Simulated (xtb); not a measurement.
xtb input (GFN1-xTB):

```bash
xtb mol.xyz --gfn 1 --sp --chrg -1 --uhf 0
```
mol.xyz:
```
6

C      0.13024566     0.85108141    -0.45470947
O     -0.00376065    -0.00303305     0.86250643
C      0.02493219    -0.64005001    -0.38613383
H     -0.92028812     1.20080584    -0.62002850
H     -0.89689779    -1.18874982    -0.64519838
H      0.91620393    -1.25398011    -0.58976473
```

End of the output:

```
         :::::::::::::::::::::::::::::::::::::::::::::::::::::
         ::                     SUMMARY                     ::
         :::::::::::::::::::::::::::::::::::::::::::::::::::::
         :: total energy             -10.630992514472 Eh    ::
         :: gradient norm              0.050515015665 Eh/a0 ::
         :: HOMO-LUMO gap              5.490707439398 eV    ::
         ::.................................................::
         :: SCC energy               -10.699542142452 Eh    ::
         :: -> electrostatic           0.190362188491 Eh    ::
         :: repulsion energy           0.069520077234 Eh    ::
         :: dispersion energy         -0.000970449255 Eh    ::
         :: halogen bond corr.         0.000000000000 Eh    ::
         :: add. restraining           0.000000000000 Eh    ::
         :: total charge              -1.000000000000 e     ::
         :::::::::::::::::::::::::::::::::::::::::::::::::::::

           -------------------------------------------------
          |                Property Printout                |
           -------------------------------------------------

    * Orbital Energies and Occupations

         #    Occupation            Energy/Eh            Energy/eV
      -------------------------------------------------------------
         1        2.0000           -0.4796950             -13.0532
         2        2.0000           -0.3734749             -10.1628
         3        2.0000           -0.3303022              -8.9880
         4        2.0000           -0.3135065              -8.5309
         5        2.0000           -0.2732845              -7.4364
         6        2.0000           -0.2290447              -6.2326
         7        2.0000           -0.1822601              -4.9595
         8        2.0000           -0.1730347              -4.7085
         9        2.0000           -0.0857897              -2.3345 (HOMO)
        10                          0.1159901               3.1563 (LUMO)
        11                          0.1372327               3.7343
        12                          0.1535839               4.1792
        13                          0.1991001               5.4178
        14                          0.3238151               8.8115
        15                          0.4794324              13.0460
        16                          0.5156983              14.0329
        17                          0.5782740              15.7356
Note: The following floating-point exceptions are signalling: IEEE_DENORMAL
normal termination of xtb
        18                          0.6069328              16.5155
      -------------------------------------------------------------
                  HL-Gap            0.2017798 Eh            5.4907 eV
             Fermi-level            0.0151002 Eh            0.4109 eV

  Mulliken/CM5 charges         n(s)   n(p)   n(d)
     1C    -0.33542 -0.37020   1.338  2.997  0.000
     2O    -0.58159 -0.64751   1.778  4.803  0.000
     3C     0.18981  0.11576   0.956  2.854  0.000
     4H    -0.09397 -0.03594   1.094  0.000  0.000
     5H    -0.08422 -0.02600   1.084  0.000  0.000
     6H    -0.09461 -0.03610   1.095  0.000  0.000

Wiberg/Mayer (AO) data.
largest (>0.10) Wiberg bond orders for each atom

 ---------------------------------------------------------------------------
     #   Z sym  total        # sym  WBO       # sym  WBO       # sym  WBO
 ---------------------------------------------------------------------------
     1   6 C    2.865 --     4 H    1.031     3 C    0.989     2 O    0.798
     2   8 O    1.839 --     3 C    0.970     1 C    0.798
     3   6 C    3.899 --     1 C    0.989     6 H    0.972     2 O    0.970
                             5 H    0.967
     4   1 H    1.058 --     1 C    1.031
     5   1 H    1.027 --     3 C    0.967
     6   1 H    1.050 --     3 C    0.972
 ---------------------------------------------------------------------------

Topologies differ in total number of bonds
Writing topology from bond orders to xtbtopo.mol

 dipole moment from electron density (au)
     X       Y       Z
  -0.5476  -1.1755  -0.4136  total (Debye):    3.460

           -------------------------------------------------
          | TOTAL ENERGY              -10.630992514472 Eh   |
          | GRADIENT NORM               0.050515015665 Eh/α |
          | HOMO-LUMO GAP               5.490707439398 eV   |
           -------------------------------------------------

------------------------------------------------------------------------
------------------------------------------------------------------------
 total:
 SCF:
```

It need not be the lowest isomer of its formula. Whether it binds its extra electron was not tested at this geometry.
